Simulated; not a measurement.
Born–Oppenheimer molecular dynamics of BH4NO (7 atoms, charge 0, multiplicity 1). It starts from a relaxed structure.

Level of theory: RKS PBE0/def2-SVP.

```
ensemble                      : NVE (velocity Verlet)
time step                     : 0.25 fs
steps asked                   : 300
starting velocities drawn for : 400 K
seed                          : 65522
```

First frame:

```xyz
7
Properties=species:S:1:pos:R:3
B -0.099 0.066 0.006
O -0.005 -0.247 1.331
H -0.841 -0.506 1.731
H 0.923 0.408 -0.545
N -1.292 0.009 -0.736
H -2.194 -0.259 -0.364
H -1.316 0.247 -1.717
```

Task: What does the run give?

Result: The run went to its last step.

- steps done: 300
- time covered: 75 fs
- mean temperature over the second half: 204 K
- spread of the potential energy over the second half: 4.7 meV per atom
- mean potential energy of the second half above the start: 18.2 meV per atom

The conserved energy stayed within 0.028 meV per atom of its start (net change 0.019 meV per atom), so the integration is sound. The temperature averaged 0.51 of the 400 K drawn at the start: a run that starts near a minimum puts about half its kinetic energy into the potential. A run of 0.075 ps of so small a system gives no equilibrium averages.

Task: What happens to the structure?

Result: The same pairs are bonded in the first frame and the last. Pairs count as bonded within 1.25 times the sum of covalent radii (0.12 Å more for H–H). The details hang on the random start.

Task: How do temperature and energy run in time?

Result: 
| time (fs) | T (K) | potential energy less start (eV) | conserved less start (meV/atom) |
| --- | --- | --- | --- |
| 0.0 | 400 | 0.000 | 0.00 |
| 3.8 | 243 | 0.102 | 0.02 |
| 7.5 | 140 | 0.168 | 0.03 |
| 11.2 | 172 | 0.147 | 0.02 |
| 15.0 | 173 | 0.147 | 0.02 |
| 18.8 | 118 | 0.182 | 0.02 |
| 22.5 | 109 | 0.188 | 0.02 |
| 26.2 | 225 | 0.113 | 0.01 |
| 30.0 | 246 | 0.100 | 0.02 |
| 33.8 | 249 | 0.098 | 0.02 |
| 37.5 | 258 | 0.092 | 0.02 |
| 41.2 | 259 | 0.091 | 0.02 |
| 45.0 | 223 | 0.115 | 0.01 |
| 48.8 | 121 | 0.180 | 0.02 |
| 52.5 | 124 | 0.179 | 0.02 |
| 56.2 | 166 | 0.151 | 0.02 |
| 60.0 | 177 | 0.144 | 0.02 |
| 63.8 | 206 | 0.126 | 0.01 |
| 67.5 | 238 | 0.105 | 0.02 |
| 71.2 | 281 | 0.077 | 0.01 |
| 75.0 | 236 | 0.106 | 0.02 |

Run time: 2.9 min on 1 thread of AMD EPYC 9R45 96-Core Processor (Zen 5) (shared host), peak memory 0.12 GiB.
